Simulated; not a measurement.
Atom: tin atom, Sn (charge 0, triplet).

Property: ionisation energy (to the doublet state of charge +1; each state is the SCF solution reached for its spin), in eV. Valence correlation only, unless marked. UHF or UKS for open shells. Spin-orbit coupling is left out. Frozen are the shells of the preceding noble gas and the d and f shells that filled before the atom's block. Past Kr the def2 sets carry scalar-relativistic core potentials. CBS marks a two-point X^-3 extrapolation of the correlation energy; Hartree-Fock from the larger set.

```json
[
 {"level": "PBE/def2-TZVPD", "program": "unnamed code", "ionisation energy (eV)": "7.26"},
 {"level": "B3LYP/def2-TZVPD", "program": "unnamed code", "ionisation energy (eV)": "…"},
 {"level": "BHLYP/def2-TZVPD", "program": "unnamed code", "ionisation energy (eV)": "7.17"},
 {"level": "wB97X-V/def2-TZVPD", "program": "unnamed code", "ionisation energy (eV)": "…"},
 {"level": "CCSD(T)/CBS(def2-TZVPPD,def2-QZVPPD)", "program": "unnamed code", "ionisation energy (eV)": "7.25"}
]
```

Question: Fill in the missing entries.

Answer: 
- B3LYP/def2-TZVPD, ionisation energy (eV): 7.27
- wB97X-V/def2-TZVPD, ionisation energy (eV): 7.13

The program is an electronic-structure code.
